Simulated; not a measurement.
Reaction: PH3 (phosphane, SMILES P) → PH3 (parent SMILES P, triplet)
Each species at its own B3LYP-D3(BJ)/def2-TZVP minimum.

Wanted: adiabatic triplet-singlet gap (0 K, harmonic B3LYP-D3(BJ) zero-point energies), in kJ/mol. Radicals and triplets start from unrestricted determinants; spin-orbit coupling is neglected. CBS(X,Y): correlation extrapolated as X^-3, Hartree-Fock from the larger set (Q,5: extrapolated as (X+1)exp(-9√X)). A bracket is a step between two methods taken in the basis named. Functionals run without relativity, which enters their misses. Double hybrids freeze cores in their MP2 part. 'core' is core correlation in cc-pwCVTZ (1s frozen past Ne), 'X2C' scalar relativity in cc-pVTZ-DK, both at CCSD(T). The UHF reference of H3P (parent SMILES P, triplet) is spin-contaminated (<S^2> up to 0.04 over the pure value in the sets run). The spin of H3P (parent SMILES P, triplet) was assumed, and the state is the lowest solution found for it.

CCSD(T)/CBS(cc-pV(Q+d)Z,cc-pV(5+d)Z) + [CCSDT(Q) - CCSD(T)]/cc-pV(Q+d)Z + [CCSDTQ - CCSDT(Q)]/cc-pV(D+d)Z + core + X2C gives 327.8 kJ/mol.

Problem. What does PBE/def2-TZVPD give here, and how do the other levels compare?

Solution. PBE gives 298.8 kJ/mol, 29.0 kJ/mol below it. Differences of the others: B3LYP/def2-TZVPD -17.9; B2PLYP/def2-TZVPD -12.0; CCSD(T)/CBS(cc-pV(Q+d)Z,cc-pV(5+d)Z) + core + X2C 0.5 kJ/mol. Nearer than PBE: B3LYP/def2-TZVPD, B2PLYP/def2-TZVPD, CCSD(T)/CBS(cc-pV(Q+d)Z,cc-pV(5+d)Z) + core + X2C.
